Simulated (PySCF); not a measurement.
# C₅H₇F: core binding energies at several levels of theory, part 2 of 4

PySCF 2.14.0. Atoms count from 0. Earlier steps stand in the parts before.

**5. X-ray photoelectron lines: PBE0, X2C**

What the job is given:

```
{"job": {"kind": "xps", "xc": "PBE0"}, "charge": 0, "multiplicity": 1}
C      2.691295     0.536497     0.260097
C      1.330214     0.040969     0.152681
C      0.196233    -0.377086     0.065054
C     -1.179737    -0.865607    -0.030319
C     -2.184456     0.249685    -0.238644
F     -1.293305    -1.766286    -1.074165
H      2.708374     1.631805     0.371554
H      3.208459     0.098564     1.128137
H      3.271297     0.282201    -0.640913
H     -1.421518    -1.420329     0.895026
H     -1.950446     0.798857    -1.161647
H     -3.196236    -0.172496    -0.321303
H     -2.159116     0.954038     0.604952
```

Method: delta-SCF UKS PBE0, pcX-2 on the ionised atom, pcseg-1 elsewhere, spin-free X2C.

Standard output:

```text
ground state, core basis on atom 0 (C), 150 functions
  cycle   1  E = -294.24678804  |g| = 5.09e-01
  cycle   2  E = -294.22880939  |g| = 6.33e-01
  cycle   3  E = -294.29966567  |g| = 8.65e-02
  cycle   4  E = -294.30077449  |g| = 4.45e-02
  cycle   5  E = -294.30115814  |g| = 2.03e-02
  cycle   6  E = -294.30125840  |g| = 2.85e-03
  cycle   7  E = -294.30126094  |g| = 6.09e-04
  cycle   8  E = -294.30125976  |g| = 1.01e-04
  E(ground) = -294.30084323 Eh
hole in C 1s of atom 0
  cycle   1  E = -283.05399296  |g| = 1.51e+00
  cycle   2  E = -282.70513428  |g| = 1.56e+00
  cycle   3  E = -283.48980659  |g| = 4.75e-01
  cycle   4  E = -283.53280083  |g| = 3.62e-01
  cycle   5  E = -283.59746256  |g| = 3.17e-02
  cycle   6  E = -283.59789345  |g| = 1.12e-02
  cycle   7  E = -283.59795906  |g| = 2.83e-03
  cycle   8  E = -283.59796524  |g| = 1.77e-03
  cycle   9  E = -283.59796811  |g| = 6.29e-04
  cycle  10  E = -283.59796801  |g| = 3.50e-04
  E(ion) = -283.59757421 Eh   <S^2> = 0.7622   hole on atom = 1.000   binding energy = 291.251 eV
ground state, core basis on atom 1 (C), 150 functions
  cycle   1  E = -294.30709208  |g| = 6.00e-02
  cycle   2  E = -294.30703566  |g| = 2.32e-02
  cycle   3  E = -294.30691639  |g| = 3.21e-02
  cycle   4  E = -294.30715519  |g| = 6.34e-03
  cycle   5  E = -294.30716496  |g| = 4.21e-04
  E(ground) = -294.30672396 Eh
hole in C 1s of atom 1
  cycle   1  E = -283.07793091  |g| = 1.52e+00
  cycle   2  E = -282.29532119  |g| = 1.87e+00
  cycle   3  E = -283.48450663  |g| = 6.03e-01
  cycle   4  E = -283.60408912  |g| = 2.78e-01
  cycle   5  E = -283.64154368  |g| = 6.67e-02
  cycle   6  E = -283.64356877  |g| = 2.09e-02
  cycle   7  E = -283.64380659  |g| = 7.71e-03
  cycle   8  E = -283.64391227  |g| = 5.08e-03
  cycle   9  E = -283.64399260  |g| = 2.71e-03
  cycle  10  E = -283.64402153  |g| = 7.41e-04
  cycle  11  E = -283.64402203  |g| = 2.88e-04
  E(ion) = -283.64357730 Eh   <S^2> = 0.8012   hole on atom = 1.000   binding energy = 290.159 eV
ground state, core basis on atom 2 (C), 150 functions
  cycle   1  E = -294.30753146  |g| = 6.33e-02
  cycle   2  E = -294.30689994  |g| = 5.71e-02
  cycle   3  E = -294.30722687  |g| = 4.37e-02
  cycle   4  E = -294.30769632  |g| = 1.55e-03
  cycle   5  E = -294.30769669  |g| = 1.86e-04
  E(ground) = -294.30724373 Eh
hole in C 1s of atom 2
  cycle   1  E = -283.09128780  |g| = 1.52e+00
  cycle   2  E = -282.29394571  |g| = 1.88e+00
  cycle   3  E = -283.50194110  |g| = 5.94e-01
  cycle   4  E = -283.61973843  |g| = 2.72e-01
  cycle   5  E = -283.65488736  |g| = 5.31e-02
  cycle   6  E = -283.65643896  |g| = 1.41e-02
  cycle   7  E = -283.65660081  |g| = 6.01e-03
  cycle   8  E = -283.65669047  |g| = 4.12e-03
  cycle   9  E = -283.65673290  |g| = 2.70e-03
  cycle  10  E = -283.65674833  |g| = 5.67e-04
  cycle  11  E = -283.65674858  |g| = 2.27e-04
  E(ion) = -283.65626985 Eh   <S^2> = 0.7947   hole on atom = 1.000   binding energy = 289.828 eV
ground state, core basis on atom 3 (C), 150 functions
  cycle   1  E = -294.30759602  |g| = 6.22e-02
  cycle   2  E = -294.30754808  |g| = 3.06e-02
  cycle   3  E = -294.30762873  |g| = 2.31e-02
  cycle   4  E = -294.30772195  |g| = 3.31e-03
  cycle   5  E = -294.30772404  |g| = 6.10e-04
  cycle   6  E = -294.30772484  |g| = 2.26e-04
  E(ground) = -294.30733170 Eh
hole in C 1s of atom 3
  cycle   1  E = -282.98718491  |g| = 1.51e+00
  cycle   2  E = -281.88331486  |g| = 2.07e+00
  cycle   3  E = -283.40306786  |g| = 5.13e-01
  cycle   4  E = -283.45773884  |g| = 3.93e-01
  cycle   5  E = -283.53163132  |g| = 8.14e-02
  cycle   6  E = -283.53453710  |g| = 3.20e-02
  cycle   7  E = -283.53497724  |g| = 8.27e-03
  cycle   8  E = -283.53500579  |g| = 2.54e-03
  cycle   9  E = -283.53501360  |g| = 1.05e-03
  cycle  10  E = -283.53501507  |g| = 5.71e-04
  cycle  11  E = -283.53501513  |g| = 1.76e-04
  E(ion) = -283.53459102 Eh   <S^2> = 0.7647   hole on atom = 1.000   binding energy = 293.141 eV
ground state, core basis on atom 4 (C), 150 functions
  cycle   1  E = -294.30207004  |g| = 6.02e-02
  cycle   2  E = -294.30198924  |g| = 2.81e-02
  cycle   3  E = -294.30192288  |g| = 3.21e-02
  cycle   4  E = -294.30214214  |g| = 8.02e-03
  cycle   5  E = -294.30215673  |g| = 8.36e-04
  cycle   6  E = -294.30215662  |g| = 1.38e-04
  E(ground) = -294.30165755 Eh
hole in C 1s of atom 4
  cycle   1  E = -283.07912980  |g| = 1.51e+00
  cycle   2  E = -282.72853211  |g| = 1.58e+00
  cycle   3  E = -283.58054929  |g| = 3.28e-01
  cycle   4  E = -283.58749749  |g| = 2.89e-01
  cycle   5  E = -283.62664853  |g| = 4.42e-02
  cycle   6  E = -283.62747544  |g| = 1.82e-02
  cycle   7  E = -283.62759785  |g| = 3.60e-03
  cycle   8  E = -283.62760662  |g| = 1.58e-03
  cycle   9  E = -283.62760859  |g| = 5.97e-04
  cycle  10  E = -283.62760945  |g| = 2.63e-04
  E(ion) = -283.62707001 Eh   <S^2> = 0.7628   hole on atom = 1.000   binding energy = 290.470 eV
ground state, core basis on atom 5 (F), 150 functions
  cycle   1  E = -294.35341206  |g| = 1.09e-01
  cycle   2  E = -294.35330991  |g| = 3.76e-02
  cycle   3  E = -294.35320402  |g| = 4.46e-02
  cycle   4  E = -294.35352505  |g| = 7.37e-03
  cycle   5  E = -294.35353778  |g| = 1.22e-03
  cycle   6  E = -294.35353881  |g| = 2.37e-04
  E(ground) = -294.35298141 Eh
hole in F 1s of atom 5
  cycle   1  E = -268.04643502  |g| = 2.60e+00
  cycle   2  E = -267.89161952  |g| = 2.15e+00
  cycle   3  E = -268.80855073  |g| = 5.59e-01
  cycle   4  E = -268.82958624  |g| = 4.88e-01
  cycle   5  E = -268.95114030  |g| = 1.00e-01
  cycle   6  E = -268.95587230  |g| = 2.71e-02
  cycle   7  E = -268.95621567  |g| = 3.03e-03
  cycle   8  E = -268.95621981  |g| = 1.23e-03
  cycle   9  E = -268.95622089  |g| = 2.97e-04
  E(ion) = -268.95574056 Eh   <S^2> = 0.7560   hole on atom = 1.000   binding energy = 691.094 eV
```

Wall time 40 s (1 thread of Arm Neoverse V2, shared host); peak memory 0.56 GiB.

Binding energies by hole, beside the orbital energy of the ground state; the difference holds orbital relaxation and, for a density functional, its self-interaction error:

```tsv
hole	stands for	environment	ΔSCF (eV)	−ε (eV)	⟨S²⟩
C1s on C0	C0	propargylic methyl carbon	291.25	279.1	0.762
C1s on C1	C1	alkyne carbon	290.16	278.6	0.801
C1s on C2	C2	alkyne carbon	289.83	278.2	0.795
C1s on C3	C3	propargylic sp3 CH bonded to F	293.14	281.1	0.765
C1s on C4	C4	methyl carbon	290.47	278.4	0.763
F1s on F5	F5	fluorine on an sp3 carbon	691.09	674.1	0.756
```

**6. Core-electron binding energies: PBE, X2C**

Settings changed since step 5:

```diff
@@ -1,2 +1,2 @@
-{"job": {"kind": "xps", "xc": "PBE0"}, "charge": 0, "multiplicity": 1}
+{"job": {"kind": "xps", "xc": "PBE"}, "charge": 0, "multiplicity": 1}
 C      2.691295     0.536497     0.260097
```

Method: delta-SCF UKS PBE, pcX-2 on the ionised atom, pcseg-1 elsewhere, spin-free X2C.

Standard output:

```text
ground state, core basis on atom 0 (C), 150 functions
  cycle   1  E = -294.19774368  |g| = 6.00e-01
  cycle   2  E = -294.11332462  |g| = 8.95e-01
  cycle   3  E = -294.27786096  |g| = 1.48e-01
  cycle   4  E = -294.28091804  |g| = 7.78e-02
  cycle   5  E = -294.28202939  |g| = 3.99e-02
  cycle   6  E = -294.28241935  |g| = 5.31e-03
  cycle   7  E = -294.28242386  |g| = 1.57e-03
  cycle   8  E = -294.28242497  |g| = 2.51e-04
  E(ground) = -294.28186502 Eh
hole in C 1s of atom 0
  cycle   1  E = -283.04824468  |g| = 1.52e+00
  cycle   2  E = -281.23534690  |g| = 2.40e+00
  cycle   3  E = -283.10487916  |g| = 9.44e-01
  cycle   4  E = -283.35764567  |g| = 6.80e-01
  cycle   5  E = -283.58078008  |g| = 1.95e-01
  cycle   6  E = -283.59131308  |g| = 9.00e-02
  cycle   7  E = -283.59429944  |g| = 1.79e-02
  cycle   8  E = -283.59442965  |g| = 5.73e-03
  cycle   9  E = -283.59444523  |g| = 1.22e-03
  cycle  10  E = -283.59444670  |g| = 5.17e-04
  cycle  11  E = -283.59444634  |g| = 2.07e-04
  E(ion) = -283.59391721 Eh   <S^2> = 0.7599   hole on atom = 1.000   binding energy = 290.834 eV
ground state, core basis on atom 1 (C), 150 functions
  cycle   1  E = -294.28779702  |g| = 7.46e-02
  cycle   2  E = -294.28730679  |g| = 4.87e-02
  cycle   3  E = -294.28604767  |g| = 8.58e-02
  cycle   4  E = -294.28785357  |g| = 1.27e-02
  cycle   5  E = -294.28789766  |g| = 1.37e-03
  cycle   6  E = -294.28789603  |g| = 3.72e-04
  E(ground) = -294.28729159 Eh
hole in C 1s of atom 1
  cycle   1  E = -283.07491204  |g| = 1.53e+00
  cycle   2  E = -280.84362804  |g| = 2.57e+00
  cycle   3  E = -283.45366956  |g| = 6.58e-01
  cycle   4  E = -283.57806398  |g| = 4.31e-01
  cycle   5  E = -283.63051087  |g| = 1.63e-01
  cycle   6  E = -283.64098920  |g| = 4.84e-02
  cycle   7  E = -283.64183037  |g| = 2.52e-02
  cycle   8  E = -283.64212191  |g| = 8.61e-03
  cycle   9  E = -283.64216081  |g| = 1.62e-03
  cycle  10  E = -283.64216510  |g| = 1.08e-03
  cycle  11  E = -283.64216729  |g| = 5.03e-04
  cycle  12  E = -283.64216659  |g| = 1.04e-04
  E(ion) = -283.64155629 Eh   <S^2> = 0.7799   hole on atom = 1.000   binding energy = 289.685 eV
ground state, core basis on atom 2 (C), 150 functions
  cycle   1  E = -294.28815183  |g| = 7.84e-02
  cycle   2  E = -294.28595704  |g| = 9.84e-02
  cycle   3  E = -294.28670640  |g| = 8.13e-02
  cycle   4  E = -294.28836896  |g| = 7.30e-03
  cycle   5  E = -294.28838251  |g| = 8.37e-04
  cycle   6  E = -294.28838272  |g| = 3.99e-04
  E(ground) = -294.28775925 Eh
hole in C 1s of atom 2
  cycle   1  E = -283.08769468  |g| = 1.53e+00
  cycle   2  E = -281.42866253  |g| = 2.35e+00
  cycle   3  E = -283.39433669  |g| = 7.48e-01
  cycle   4  E = -283.52922907  |g| = 5.00e-01
  cycle   5  E = -283.63846831  |g| = 1.68e-01
  cycle   6  E = -283.65350343  |g| = 4.25e-02
  cycle   7  E = -283.65414912  |g| = 1.64e-02
  cycle   8  E = -283.65424838  |g| = 6.90e-03
  cycle   9  E = -283.65427248  |g| = 1.22e-03
  cycle  10  E = -283.65427565  |g| = 7.38e-04
  cycle  11  E = -283.65427601  |g| = 3.25e-04
  E(ion) = -283.65362768 Eh   <S^2> = 0.7771   hole on atom = 1.000   binding energy = 289.369 eV
ground state, core basis on atom 3 (C), 150 functions
  cycle   1  E = -294.28817097  |g| = 7.75e-02
  cycle   2  E = -294.28779217  |g| = 5.55e-02
  cycle   3  E = -294.28797917  |g| = 4.62e-02
  cycle   4  E = -294.28833531  |g| = 7.07e-03
  cycle   5  E = -294.28834388  |g| = 1.63e-03
  cycle   6  E = -294.28834601  |g| = 6.34e-04
  cycle   7  E = -294.28834608  |g| = 6.14e-05
  E(ground) = -294.28782467 Eh
hole in C 1s of atom 3
  cycle   1  E = -282.98577049  |g| = 1.52e+00
  cycle   2  E = -279.88672406  |g| = 2.83e+00
  cycle   3  E = -283.07316351  |g| = 9.69e-01
  cycle   4  E = -283.34130806  |g| = 6.65e-01
  cycle   5  E = -283.50381344  |g| = 2.55e-01
  cycle   6  E = -283.52435233  |g| = 1.67e-01
  cycle   7  E = -283.53596931  |g| = 2.54e-02
  cycle   8  E = -283.53627825  |g| = 4.84e-03
  cycle   9  E = -283.53628817  |g| = 1.57e-03
  cycle  10  E = -283.53629033  |g| = 5.65e-04
  cycle  11  E = -283.53629046  |g| = 1.65e-04
  E(ion) = -283.53573008 Eh   <S^2> = 0.7616   hole on atom = 1.000   binding energy = 292.579 eV
ground state, core basis on atom 4 (C), 150 functions
  cycle   1  E = -294.28329704  |g| = 7.57e-02
  cycle   2  E = -294.28292829  |g| = 5.04e-02
  cycle   3  E = -294.28263005  |g| = 6.04e-02
  cycle   4  E = -294.28326909  |g| = 2.52e-02
  cycle   5  E = -294.28342932  |g| = 2.43e-03
  cycle   6  E = -294.28342963  |g| = 4.75e-04
  E(ground) = -294.28276400 Eh
hole in C 1s of atom 4
  cycle   1  E = -283.07378888  |g| = 1.52e+00
  cycle   2  E = -281.97191637  |g| = 2.09e+00
  cycle   3  E = -283.46862788  |g| = 5.72e-01
  cycle   4  E = -283.41174620  |g| = 6.38e-01
  cycle   5  E = -283.61543985  |g| = 1.36e-01
  cycle   6  E = -283.62333411  |g| = 5.73e-02
  cycle   7  E = -283.62446435  |g| = 1.45e-02
  cycle   8  E = -283.62456017  |g| = 3.64e-03
  cycle   9  E = -283.62456738  |g| = 1.07e-03
  cycle  10  E = -283.62456717  |g| = 2.81e-04
  E(ion) = -283.62384945 Eh   <S^2> = 0.7604   hole on atom = 1.000   binding energy = 290.044 eV
ground state, core basis on atom 5 (F), 150 functions
  cycle   1  E = -294.33428027  |g| = 1.35e-01
  cycle   2  E = -294.33386119  |g| = 5.72e-02
  cycle   3  E = -294.33261575  |g| = 9.67e-02
  cycle   4  E = -294.33424881  |g| = 2.64e-02
  cycle   5  E = -294.33441639  |g| = 1.80e-03
  cycle   6  E = -294.33441760  |g| = 4.82e-04
  E(ground) = -294.33364164 Eh
hole in F 1s of atom 5
  cycle   1  E = -268.03416633  |g| = 2.61e+00
  cycle   2  E = -266.99173073  |g| = 2.66e+00
  cycle   3  E = -268.38433726  |g| = 1.03e+00
  cycle   4  E = -268.59856585  |g| = 7.95e-01
  cycle   5  E = -268.88940611  |g| = 3.35e-01
  cycle   6  E = -268.94472572  |g| = 8.01e-02
  cycle   7  E = -268.94773173  |g| = 1.38e-02
  cycle   8  E = -268.94781094  |g| = 5.80e-03
  cycle   9  E = -268.94782733  |g| = 1.17e-03
  cycle  10  E = -268.94782612  |g| = 4.01e-04
  E(ion) = -268.94716681 Eh   <S^2> = 0.7549   hole on atom = 1.000   binding energy = 690.801 eV
```

It took 21 s on 1 thread of Arm Neoverse V2, shared host; peak memory 0.56 GiB.

The holes in one table. −ε is the ground-state orbital energy:

```tsv
hole	stands for	environment	ΔSCF (eV)	−ε (eV)	⟨S²⟩
C1s on C0	C0	propargylic methyl carbon	290.83	269.8	0.760
C1s on C1	C1	alkyne carbon	289.69	269.2	0.780
C1s on C2	C2	alkyne carbon	289.37	268.9	0.777
C1s on C3	C3	propargylic sp3 CH bonded to F	292.58	271.7	0.762
C1s on C4	C4	methyl carbon	290.04	269.1	0.760
F1s on F5	F5	fluorine on an sp3 carbon	690.80	660.0	0.755
```

[end of part 2 of 4]
